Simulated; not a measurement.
System: CHN, charge 0, singlet. CHN (methanidylidyneazanium, SMILES [C-]#[NH+]).
B3LYP-D3(BJ)/def2-TZVP minimum from the program:
```
N
C 1 1.1640
H 1 0.9974 2 180.00
```

Total energies in hartree. UHF or UKS for unpaired electrons; spin-orbit terms are left out. Correlated methods leave the cores frozen. No relativity. Where a partner has so few electrons that a lower coupled-cluster level is exact, that level stands in.

| species | HF/cc-pVTZ | CCSD(T)/cc-pVTZ | HF/cc-pVQZ | CCSD(T)/cc-pVQZ | CCSDT(Q)/cc-pVQZ |
|---|---|---|---|---|---|
| 1: CHN (SMILES [C-]#[NH+]) | -92.89264 | -93.25116 | -92.89921 | -93.27754 | -93.27877 |
| 2: C (triplet) | -37.69157 | -37.78076 | -37.69331 | -37.78654 | -37.78704 |
| 3: N (quartet) | -54.40069 | -54.51471 | -54.40372 | -54.52482 | -54.52521 |
| 4: H (doublet) | -0.49981 | -0.49981 | -0.49995 | -0.49995 | -0.49995 |

**Question.** Work out the enthalpy of formation at 298 K (by atomisation, with harmonic B3LYP-D3(BJ) thermal terms and the atoms' measured values of the G2/97 table; no spin-orbit terms) in kcal/mol: take Hartree-Fock from cc-pVQZ, extrapolate the CCSD(T) correlation energy as X^-3 (X = 3, 4), and add CCSDT(Q) - CCSD(T) in cc-pVQZ. The further terms named in the bracket sum to +0.54819 hartree. 1 hartree = 627.51 kcal/mol.

**Answer.** 
Species 1: correlation (64·(-0.37833) - 27·(-0.35852))/37 = -0.39279; step -0.00123; E1 = -92.89921 + (-0.39279) + (-0.00123) = -93.29323
Species 2: correlation (64·(-0.09323) - 27·(-0.08919))/37 = -0.09618; step -0.00050; E2 = -37.69331 + (-0.09618) + (-0.00050) = -37.78999
Species 3: correlation (64·(-0.12110) - 27·(-0.11402))/37 = -0.12627; step -0.00039; E3 = -54.40372 + (-0.12627) + (-0.00039) = -54.53038
Species 4: correlation (64·(0.00000) - 27·(0.00000))/37 = 0.00000; step +0.00000; E4 = -0.49995 + (0.00000) + (+0.00000) = -0.49995
+1·E1 -1·E2 -1·E3 -1·E4 +0.54819 = 0.07528 hartree = 47.2 kcal/mol. Measured: 45.9 kcal/mol, 192.0 kJ/mol (Active Thermochemical Tables 1.112 (ions: stationary electron), as tabulated in the package chemicals); atomic spin-orbit terms, which the calculations lack, would raise the computed values. The composite differs from it by +1.4 kcal/mol; core, relativistic and spin-orbit terms are not in it.
